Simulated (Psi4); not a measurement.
**CH5NSi (SMILES C[Si]N), step by step**

Aim: a structure relaxation (singlet CH5NSi, CAM-B3LYP/def2-SVPD), then the energy (doublet CH5NSi+, UCAM-B3LYP/def2-SVPD), then a geometry optimisation (doublet CH5NSi+, UCAM-B3LYP/def2-SVPD), then a single-point energy (doublet CH5NSi−, UCAM-B3LYP/def2-SVPD), then a geometry optimisation (doublet CH5NSi−, UCAM-B3LYP/def2-SVPD) of CH5NSi. 

Program for the calculation: Psi4 1.11.

### Step 1. The structure to begin with

CH5NSi: 8 atoms, total charge 0, spin state singlet. SMILES: `C[Si]N`. Geometry: relaxed at PBE0-D4/def2-TZVP. This is one conformer, not always the lowest. The run starts from this shape.

Bond lengths: C1–Si2 1.904 Å, Si2–N3 1.709 Å, C1–H4 1.094 Å, C1–H5 1.094 Å, C1–H6 1.098 Å, N3–H7 1.008 Å, N3–H8 1.010 Å. Angles: C1–Si2–N3 98.7°, Si2–C1–H4 115.0°, Si2–C1–H5 110.7°, Si2–C1–H6 107.9°, Si2–N3–H7 121.7°, Si2–N3–H8 126.1°, H4–C1–H5 108.8°, H4–C1–H6 108.0°, H5–C1–H6 106.1°, H7–N3–H8 112.1°.

### Step 2. A structure relaxation at CAM-B3LYP/def2-SVPD (density fitting) (run 1)

ch5nsi.inp

```
memory 1.6 GB

molecule system {
  0 1
  C     -0.660000     0.824700    -0.552100
  Si     0.963800     0.653800     0.427700
  N      0.932200    -1.034400     0.690700
  H     -1.026400    -0.101800    -1.004300
  H     -0.562500     1.583400    -1.334100
  H     -1.431400     1.195000     0.135900
  H      1.651200    -1.501900     1.220100
  H      0.225200    -1.675700     0.360300
  symmetry c1
}


result, w = optimize("cam-b3lyp/def2-SVPD", return_wfn=True)
print_variables()
```

Started as:

```console
$ psi4 ch5nsi.inp ch5nsi.out -n 1
```

ch5nsi.out:

```text
Psi4 1.11 release

gradient() will perform analytic gradient computation.

   => Loading Basis Set <=

    Name: DEF2-SVPD
    Role: ORBITAL
    Keyword: BASIS

         ---------------------------------------------------------
                                   SCF
                              RKS Reference
                        1 Threads,   1525 MiB Core
         ---------------------------------------------------------

  ==> Geometry <==

    Molecular point group: c1
    Full point group: C1

    Geometry (in Angstrom), charge = 0, multiplicity = 1:

       Center              X                  Y                   Z               Mass
    ------------   -----------------  -----------------  -----------------  -----------------
         C           -1.184321157921     0.601077329884    -0.795842796433    12.000000000000
         SI           0.439478842079     0.430177329884     0.183957203567    27.976926534650
         N            0.407878842079    -1.258022670116     0.446957203567    14.003074004430
[... 4 lines of this table left out ...]
         H           -0.299121157921    -1.899322670116     0.116557203567     1.007825032230

  Running in c1 symmetry.

  Rotational constants: A =      0.66009  B =      0.25140  C =      0.18836 [cm^-1]
  Rotational constants: A =  19788.85269  B =   7536.82242  C =   5646.94384 [MHz]
  Nuclear repulsion =  100.369090567137675

  Charge       = 0
  Multiplicity = 1
  Electrons    = 32
  Nalpha       = 16
  Nbeta        = 16

  ==> Algorithm <==

  SCF Algorithm Type is DF.
  DIIS enabled.
  MOM disabled.
  Fractional occupation disabled.
  Guess Type is SAD.
  Energy threshold   = 1.00e-08
  Density threshold  = 1.00e-08
  Integral threshold = 1.00e-12

  ==> Primary Basis <==

  Basis Set: DEF2-SVPD
    Blend: DEF2-SVPD
    Number of shells: 46
    Number of basis functions: 104
    Number of Cartesian functions: 110
    Spherical Harmonics?: true
    Max angular momentum: 2

  ==> DFT Potential <==

   => LibXC <=

    Version 7.1.2

   => Composite Functional: CAM-B3LYP <=

    CAM-B3LYP Hyb-GGA Exchange-Correlation Functional

    Deriv               =              1
    GGA                 =           TRUE
    Meta                =          FALSE

    Exchange Hybrid     =           TRUE
    MP2 Hybrid          =          FALSE

   => Exchange Functionals <=

    0.3500         Becke 88 [omega = 0.3300]
    0.4600   Short-range recipe for B88 functional - erf [omega = 0.3300]

   => Exact (HF) Exchange <=

    0.4600            HF,LR [omega = 0.3300]
    0.1900               HF

   => Correlation Functionals <=

    0.1900   Vosko, Wilk & Nusair (VWN5)
    0.8100   Lee, Yang & Parr

   => LibXC Density Thresholds  <==

    XC_HYB_GGA_XC_CAM_B3LYP:  1.00E-14

   => Molecular Quadrature <=

    Radial Scheme          =       TREUTLER
    Pruning Scheme         =           NONE
    Nuclear Scheme         =       TREUTLER

    Blocking Scheme        =         OCTREE
    BS radius alpha        =              1
    Pruning alpha          =              1
    Radial Points          =             75
    Spherical Points       =            302
    Total Points           =         174001
    Total Blocks           =           1350
    Max Points             =            256
    Max Functions          =            104
    Weights Tolerance      =       1.00E-15

   => Loading Basis Set <=

    Name: (DEF2-SVPD AUX)
    Role: JKFIT
    Keyword: DF_BASIS_SCF

  ==> Integral Setup <==

  DFHelper Memory: AOs need 0.093 GiB; user supplied 0.655 GiB.
  SCF_SUBTYPE=INCORE selected. In-core MEM_DF algorithm will be used.
  Using in-core AOs.

  ==> MemDFJK: Density-Fitted J/K Matrices <==

    J tasked:                   Yes
    K tasked:                   Yes
    wK tasked:                  Yes
    Omega:                3.300E-01
    Memory [MiB]:               670
    Algorithm:                 Core
    Schwarz Cutoff:           1E-12
    Mask sparsity (%):       0.1664
    Fitting Condition:        1E-10

   => Auxiliary Basis Set <=

  Basis Set: (DEF2-SVPD AUX)
    Blend: DEF2-UNIVERSAL-JKFIT
    Number of shells: 118
    Number of basis functions: 370
    Number of Cartesian functions: 437
    Spherical Harmonics?: true
    Max angular momentum: 4

  Cached 100.0% of DFT collocation blocks in 0.463 [GiB].

  Minimum eigenvalue in the overlap matrix is 3.6390802172E-04.
  Reciprocal condition number of the overlap matrix is 4.3396530363E-05.
    Using symmetric orthogonalization.

  ==> Pre-Iterations <==

  SCF Guess: Superposition of Atomic Densities via on-the-fly atomic UHF (no occupation information).

   -------------------------
    Irrep   Nso     Nmo
   -------------------------
     A        104     104
   -------------------------
    Total     104     104
   -------------------------

  ==> Iterations <==

                           Total Energy        Delta E     RMS |[F,P]|

   @DF-RKS iter SAD:  -384.46132969666212   -3.84461e+02   0.00000e+00
[... 2 lines left out ...]
   @DF-RKS iter   3:  -385.15006214414456   -3.93625e-01   1.00452e-03 DIIS/ADIIS
[... 2 lines left out ...]
   @DF-RKS iter   6:  -385.15559759328687   -2.08068e-05   1.25836e-05 DIIS
[... 2 lines left out ...]
   @DF-RKS iter   9:  -385.15559894374280   -3.55800e-09   1.05243e-07 DIIS
[... 2 lines left out ...]
  Energy and wave function converged.
[... 37 lines left out ...]
    Nuclear Repulsion Energy =            100.3690905671376754
[... 2 lines left out ...]
    DFT Exchange-Correlation Energy =     -26.0792263287583985
[... 2 lines left out ...]
    Total Energy =                       -385.1555989439557379
[... 16 lines left out ...]
 Dipole Z            :          1.6599380           -1.7229946           -0.0630567
[... 124 lines left out ...]
	Measures of convergence in internal coordinates in au.
[... 87 lines left out ...]
    Weights Tolerance      =       1.00E-15
[... 54 lines left out ...]
   @DF-RKS iter   1:  -385.15579580780081   -2.26568e-02   1.10584e-04 DIIS/ADIIS
[... 2 lines left out ...]
   @DF-RKS iter   4:  -385.15587343348932   -7.07846e-07   5.37568e-06 DIIS
[... 2 lines left out ...]
   @DF-RKS iter   7:  -385.15587361868609   -2.14152e-09   8.06457e-08 DIIS
[... 2 lines left out ...]
  Energy and wave function converged.
[... 16 lines left out ...]
    Nuclear Repulsion Energy =             99.7638232992149483
[... 2 lines left out ...]
    DFT Exchange-Correlation Energy =     -26.0649540579088459
[... 2 lines left out ...]
    Total Energy =                       -385.1558736189073215
[... 16 lines left out ...]
 Dipole Z            :          1.6858712           -1.7560899           -0.0702187
[... 92 lines left out ...]
	Measures of convergence in internal coordinates in au.
[... 76 lines left out ...]
    Weights Tolerance      =       1.00E-15
[... 22 lines left out ...]
   @DF-RKS iter   1:  -385.15587912787527    1.15122e-04   1.46851e-05 DIIS
[... 2 lines left out ...]
   @DF-RKS iter   4:  -385.15588205750407   -1.17049e-07   1.41842e-06 DIIS
[... 2 lines left out ...]
   @DF-RKS iter   7:  -385.15588207855029   -3.87217e-10   4.73242e-08 DIIS
[... 8 lines left out ...]
    Final Occupation by Irrep:
[... 10 lines left out ...]
    One-Electron Energy =                -727.7091030221454275
[... 2 lines left out ...]
    Empirical Dispersion Energy =           0.0000000000000000
[... 16 lines left out ...]
 Dipole X            :          3.2287928           -3.5302318           -0.3014391
[... 44 lines left out ...]
    Weights Tolerance      =       1.00E-15
[... 54 lines left out ...]
	   Step    Total Energy     Delta E     Max Force     RMS Force      Max Disp      RMS Disp
[... 91 lines left out ...]
                           Total Energy        Delta E     RMS |[F,P]|
[... 3 lines left out ...]
   @DF-RKS iter   2:  -385.15588289483185   -9.34807e-07   6.59789e-06 DIIS
[... 2 lines left out ...]
   @DF-RKS iter   5:  -385.15588319675328   -8.05835e-09   3.51313e-07 DIIS
[... 2 lines left out ...]
   @DF-RKS iter   8:  -385.15588319813122   -2.30784e-11   5.25257e-09 DIIS
[... 13 lines left out ...]
  @DF-RKS Final Energy:  -385.15588319813122
[... 5 lines left out ...]
    Two-Electron Energy =                 268.8672815075258882
[... 2 lines left out ...]
    VV10 Nonlocal Energy =                  0.0000000000000000
[... 16 lines left out ...]
 Dipole Y            :          0.8745617           -1.5399192           -0.6653575
[... 91 lines left out ...]
	                                 ==> Convergence Check <==
[... 8 lines left out ...]
	  Convergence Criteria     1.00e-06 *    3.00e-04 *             o    1.20e-03 *             o
[... 97 lines left out ...]
   @DF-RKS iter   0:  -385.15645626923566   -3.85156e+02   9.31348e-05
[... 2 lines left out ...]
   @DF-RKS iter   3:  -385.15588372275175   -2.51211e-07   3.22303e-06 DIIS
[... 2 lines left out ...]
   @DF-RKS iter   6:  -385.15588381065606   -1.42887e-09   1.35237e-07 DIIS
[... 2 lines left out ...]
  Energy and wave function converged.
[... 37 lines left out ...]
    Nuclear Repulsion Energy =             99.7335611208322774
[... 2 lines left out ...]
    DFT Exchange-Correlation Energy =     -26.0645097106048951
[... 2 lines left out ...]
    Total Energy =                       -385.1558838110017291
[... 16 lines left out ...]
 Dipole Z            :          1.7318493           -1.8107202           -0.0788709
[... 4 lines left out ...]
	total time  =          8 seconds =       0.13 minutes

         ------------------------------------------------------------
                                   SCF GRAD
         ------------------------------------------------------------

  ==> Geometry <==

    Molecular point group: c1
    Full point group: C1

    Geometry (in Angstrom), charge = 0, multiplicity = 1:

       Center              X                  Y                   Z               Mass
    ------------   -----------------  -----------------  -----------------  -----------------
         C           -1.185675059250     0.601504875765    -0.802849470063    12.000000000000
         SI           0.435669791124     0.437880723382     0.196344869786    27.976926534650
         N            0.416225180105    -1.270943278098     0.434970426315    14.003074004430
[... 4 lines of this table left out ...]
         H           -0.284916318397    -1.913242785357     0.081030764937     1.007825032230

  Nuclear repulsion =   99.733561120832277

   => Molecular Quadrature <=

    Radial Scheme          =       TREUTLER
    Pruning Scheme         =           NONE
    Nuclear Scheme         =       TREUTLER

    Blocking Scheme        =         OCTREE
    BS radius alpha        =              1
    Pruning alpha          =              1
    Radial Points          =             75
    Spherical Points       =            302
    Total Points           =         174003
    Total Blocks           =           1344
    Max Points             =            256
    Max Functions          =            104
    Weights Tolerance      =       1.00E-15

  -Total Gradient:
     Atom            X                  Y                   Z
    ------   -----------------  -----------------  -----------------
       1        0.000035910483     0.000062332117    -0.000059126074
       2       -0.000004734994     0.000037239947    -0.000006041892
       3       -0.000028148325    -0.000110811587     0.000001997939
[... 4 lines of this table left out ...]
       8        0.000052303081     0.000052563942     0.000015804602

	total time  =          3 seconds =       0.05 minutes

    			-----------------------------------------

    			 OPTKING 3.0: for geometry optimizations

    			        with contributions from

    			-----------------------------------------

	                            ===> Fragment 1 <==

	 Z (Atomic Numbers)          Masses                          Geom
	       6.000000            12.000000         -2.24060114  1.13667948 -1.51716562
	      14.000000            27.976927          0.82329659  0.82747464  0.37103803
	       7.000000            14.003074          0.78655160 -2.40173472  0.82197498
[... 4 lines of this table left out ...]
	       1.000000             1.007825         -0.53841381 -3.61550488  0.15312595

	 - Coordinate -           - BOHR/RAD -       - ANG/DEG -
	 R(1,2)           =         3.612256           1.911523
	 R(1,4)           =         2.080331           1.100864
	 R(1,5)           =         2.080043           1.100712
[... 18 lines of this table left out ...]
	 D(3,2,1,6)       =         1.804583         103.394972

	        --- Internal Coordinate Step in ANG or DEG, aJ/ANG or AJ/DEG ---
	-------------------------------------------------------------------------------
	           Coordinate      Previous         Force          Change          New
	           ----------      --------        ------          ------        ------
	               R(1,2)       1.91152       -0.00008       -0.00002       1.91150
	               R(1,4)       1.10086        0.00040        0.00008       1.10094
	               R(1,5)       1.10071        0.00037        0.00013       1.10084
[... 18 lines of this table left out ...]
	           D(3,2,1,6)     103.39497        0.00000        0.79470     104.18967
	-------------------------------------------------------------------------------

	                                 ==> Convergence Check <==

	Measures of convergence in internal coordinates in au.

	Criteria marked as inactive (o), active & met (*), and active & unmet ( ).

	----------------------------------------------------------------------------------------------
	   Step    Total Energy     Delta E     Max Force     RMS Force      Max Disp      RMS Disp
	----------------------------------------------------------------------------------------------
	  Convergence Criteria     1.00e-06 *    3.00e-04 *             o    1.20e-03 *             o
	----------------------------------------------------------------------------------------------
	     5    -385.15588381   -6.13e-07 *    1.05e-04 *    3.67e-05 o    1.39e-02      4.95e-03 o  ~
	----------------------------------------------------------------------------------------------

Next Geometry in Ang
	Fragment 1 (Ang)

	    C  -1.1867952452   0.6014059687  -0.8009678588
	   Si   0.4317005609   0.4386762614   0.2029376752
	    N   0.4172032061  -1.2710850850   0.4340308436
[... 4 lines of this table left out ...]
	    H  -0.2815999479  -1.9134481263   0.0754197335

    Final optimized geometry and variables:
    Molecular point group: c1
    Full point group: C1

    Geometry (in Angstrom), charge = 0, multiplicity = 1:

    C           -1.185675059250     0.601504875765    -0.802849470063
    SI           0.435669791124     0.437880723382     0.196344869786
    N            0.416225180105    -1.270943278098     0.434970426315
[... 4 lines of this table left out ...]
    H           -0.284916318397    -1.913242785357     0.081030764937

  Variable Map:
  ----------------------------------------------------------------------------
  "CURRENT ENERGY"              =>    -385.155883811002
  "CURRENT REFERENCE ENERGY"    =>    -385.155883811002
  "DD SOLVATION ENERGY"         =>       0.000000000000
  "DFT FUNCTIONAL TOTAL ENERGY" =>    -385.155883811002
  "DFT TOTAL ENERGY"            =>    -385.155883811002
  "DFT VV10 ENERGY"             =>       0.000000000000
  "DFT XC ENERGY"               =>     -26.064509710605
  "GRID ELECTRONS ALPHA"        =>      15.999996005500
  "GRID ELECTRONS BETA"         =>      15.999996005500
  "GRID ELECTRONS TOTAL"        =>      31.999992011001
  "NUCLEAR REPULSION ENERGY"    =>      99.733561120832
  "ONE-ELECTRON ENERGY"         =>    -727.692375526882
  "OPTIMIZATION ITERATIONS"     =>       5.000000000000
  "PCM POLARIZATION ENERGY"     =>       0.000000000000
  "PE ENERGY"                   =>       0.000000000000
  "SCF ITERATION ENERGY"        =>    -385.155883811002
  "SCF ITERATIONS"              =>       8.000000000000
  "SCF TOTAL ENERGY"            =>    -385.155883811002
  "TWO-ELECTRON ENERGY"         =>     268.867440305653
  "XC GRID RADIAL POINTS"       =>      75.000000000000
  "XC GRID SPHERICAL POINTS"    =>     302.000000000000
  "XC GRID TOTAL POINTS"        =>  174003.000000000000

  Array Variable Map:
  ----------------------------------------------------------------------------
  "CURRENT DIPOLE"              =>      -0.298599796991 ... -0.078870884803 1 by 3
  "CURRENT GRADIENT"            =>       0.000035910483 ... 0.000015804602 8 by 3
  "DFT TOTAL GRADIENT"          =>       0.000035910483 ... 0.000015804602 8 by 3
  "SCF DIPOLE"                  =>      -0.298599796991 ... -0.078870884803 1 by 3
  "SCF TOTAL ENERGIES"          =>    -385.156456269236 ... -385.155883811002 1 by 9
  "SCF TOTAL GRADIENT"          =>       0.000035910483 ... 0.000015804602 8 by 3

    Psi4 run time: 0:01:03.07

[set-up sections that repeat, and orbital energies of the middle runs, are left out above]
```

Standard output:

```text
Optimizer: Optimization complete!
```

Wall time 65 s (1 thread of AMD EPYC 7R43 (Zen 3), shared host); peak memory 0.83 GiB.

Step by step:

| step | energy from the first frame kept (eV) | largest force (eV/Å) |
| --- | --- | --- |
| 0 | 0.0000 | 0.4617 |
| 1 | -0.0075 | 0.0776 |
| 2 | -0.0077 | 0.0179 |
| 3 | -0.0077 | 0.0069 |
| 4 | -0.0078 | 0.0059 |

After the run. Bond lengths: C1–Si2 1.912 Å, Si2–N3 1.726 Å, C1–H4 1.101 Å, C1–H5 1.101 Å, C1–H6 1.104 Å, N3–H7 1.012 Å, N3–H8 1.015 Å. Angles: C1–Si2–N3 98.5°, Si2–C1–H4 114.9°, Si2–C1–H5 111.2°, Si2–C1–H6 108.3°, Si2–N3–H7 121.9°, Si2–N3–H8 125.9°, H4–C1–H5 108.4°, H4–C1–H6 107.7°, H5–C1–H6 105.8°, H7–N3–H8 112.2°.

### Step 3. The doublet cation: a single-point energy at UCAM-B3LYP/def2-SVPD (density fitting) (run 2)

calc.in

```
memory 1600 MB

molecule mol {
  1 2
  C     -0.661354     0.825128    -0.559107
  Si     0.959991     0.661503     0.440088
  N      0.940546    -1.047321     0.678713
  H     -1.036342    -0.114821    -0.992444
  H     -0.557327     1.564405    -1.367941
  H     -1.443894     1.221777     0.110924
  H      1.660150    -1.522153     1.208686
  H      0.239405    -1.689620     0.324774
  symmetry c1
}

set {
  basis     def2-SVPD
  reference uks
}

E = energy('cam-b3lyp')
print_variables()
```

Started as:

```console
$ psi4 -i calc.in -o calc.out -n 1
```

calc.out, shortened:

```text
[...]
  Running in c1 symmetry.
[...]
  Nuclear repulsion =   99.733557300027925
[...]
  Multiplicity = 2
[...]
  Nalpha       = 16
  Nbeta        = 15
[...]
    Number of basis functions: 104
[...]
   @DF-UKS iter   1:  -384.55747740337597   -1.29715e-01   7.34444e-03 ADIIS/DIIS
[...]
   @DF-UKS iter  10:  -384.84819003311912   -5.96994e-08   3.56051e-07 DIIS
[...]
   @S^2 Observed:                7.561277684E-01
[...]
  @DF-UKS Final Energy:  -384.84819003311912
   => Energetics <=
    Nuclear Repulsion Energy =             99.7335573000279254
    One-Electron Energy =                -719.5772063168675459
    Two-Electron Energy =                 260.8853437418967474
    DFT Exchange-Correlation Energy =     -25.8898847581761906
    Empirical Dispersion Energy =           0.0000000000000000
    VV10 Nonlocal Energy =                  0.0000000000000000
    Total Energy =                       -384.8481900331191241
[...]
```

It took 21 s on 1 thread of AMD EPYC 7R43 (Zen 3), shared host; peak memory 0.77 GiB.

(Part 1 of 3 ends here.)
